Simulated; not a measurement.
A nudged elastic band was laid between two geometries of H₅S₂Si (8 atoms, charge 1, multiplicity 1).

Method: RKS PBE0-D4/6-31G.

```json
{"movable images": "7", "climbing image": "yes", "spring": "5.0 eV/Å²", "optimiser": "quadratic models (default)", "start path": "IDPP", "force threshold": "0.03 eV/Å", "iteration limit": "60", "end points": "relaxed"}
```

Initial state:

```xyz
8
Properties=species:S:1:pos:R:3
Si -0.920 1.246 -0.609
S 0.225 0.272 1.170
S 1.014 -1.636 0.215
H -1.996 0.288 -0.989
H 0.094 1.498 -1.672
H -1.375 2.454 0.139
H 2.337 -1.564 0.589
H 0.619 -2.558 1.158
```

Final state:

```xyz
8
Properties=species:S:1:pos:R:3
Si -0.797 1.090 -0.507
S 0.230 0.448 1.476
S 1.232 -1.534 1.042
H -1.780 0.015 -0.832
H 0.296 1.222 -1.516
H -1.383 2.372 -0.024
H 0.241 -2.304 0.469
H 1.960 -1.310 -0.108
```

(1) Which bonds break or form, and what moves?

(2) What energy profile does the band end with?

(3) What is the geometry of the highest image?

(4) What are the harmonic wavenumbers there?

Results:

(1) No bond is made or broken. The dihedral Si1–S2–S3–H8 goes from -131 to 50°.

(2) The forces met the threshold. The highest image is number 5 of 0 to 8, 0.214 eV above the first end and 0.056 eV above the last; the last end lies 0.158 eV above the first. A vibrational analysis at the climbing image gives one clearly imaginary mode, 157i cm⁻¹: a first-order saddle point. Limits of this set-up: no polarisation functions, the dipole of an ion depends on the origin.

```
image  path coordinate (Å)  energy (eV)  dihedral Si1–S2–S3–H8 (°)
    0                 0.00        0.000                       -131
    1                 0.62        0.015                       -151
    2                 1.24        0.059                       -175
    3                 1.86        0.123                        160
    4                 2.48        0.186                        134
    5                 3.10        0.214                        108
    6                 3.63        0.197                         86
    7                 4.15        0.169                         65
    8                 4.68        0.158                         50
```

(3) 
```xyz
8
Properties=species:S:1:pos:R:3:forces:R:3
Si -0.418 1.354 -0.527 0.00 -0.01 0.00
S -0.765 -0.098 1.254 0.00 0.01 0.00
S 0.177 -2.094 0.646 0.00 -0.01 0.00
H -1.102 0.751 -1.708 0.00 0.00 0.00
H 1.061 1.482 -0.687 0.00 0.00 0.00
H -1.100 2.532 0.079 0.00 0.01 0.00
H 0.862 -1.832 -0.523 0.00 0.00 0.00
H 1.285 -2.096 1.466 0.00 0.00 0.00
```

(4) 157i, 88, 119, 362, 401, 563, 580, 719, 735, 828, 856, 900, 1189, 2219, 2270, 2279, 2493, 2531 cm⁻¹.

Run time: 2.9 min on 1 thread of Arm Neoverse V1, with other jobs on the host, peak memory 0.11 GiB.
